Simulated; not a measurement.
Input file:

```yaml
crystal:
  periodic: [false, false, false]
  atoms:
    - {symbol: Br, position_ang: [-1.012047, 0.015876, 0.000000]}
    - {symbol: H, position_ang: [1.060953, 0.015876, 0.000000]}
    - {symbol: Si, position_ang: [2.609953, 0.015876, 0.000000]}
    - {symbol: H, position_ang: [3.222133, -0.858408, 1.090012]}
    - {symbol: H, position_ang: [3.222133, -0.858408, -1.090012]}
basis:
  gaussian: {orbitals: "6-31G*", fitting: {mean_field: def2-universal-jkfit}}
magnetization: {spin_polarized: false}
hamiltonian: {xc: hf}
output: {orbitals: {seedname: orbitals}}
```

```sh
$ dft run in.yaml --threads 1 --pin off --events-out ev --progress --plain --max-ram 2393MiB
```

Log:

```
448 factors; integrals over basis functions are off by at most 9.0e-2 eV
mean field evaluation 1: about -77893.8985 eV, gradient 2.0e1 eV
mean field evaluation 2: about -77895.0374 eV, gradient 1.8e1 eV
mean field evaluation 4: about -77895.9378 eV, gradient 8.0e-1 eV
mean field evaluation 8: about -77895.9499 eV, gradient 1.8e-5 eV
mean field -77895.94986789 eV, -2862.6233578738 hartree, gradient 1.8e-5 eV, S^2 0.000000; 0 other end points of the search recorded, 0 dependent functions left out
reference -77895.94986789 eV, -2862.6233578738 hartree; 26, 26 occupied and 34, 34 virtual orbitals, 448 factors
Total energy: -77895.94986789 eV, -2862.6233578738 hartree
```

Ran on 1 thread of AMD EPYC 7R43, shared host: 0.3 s wall, 0.21 GiB peak host memory.
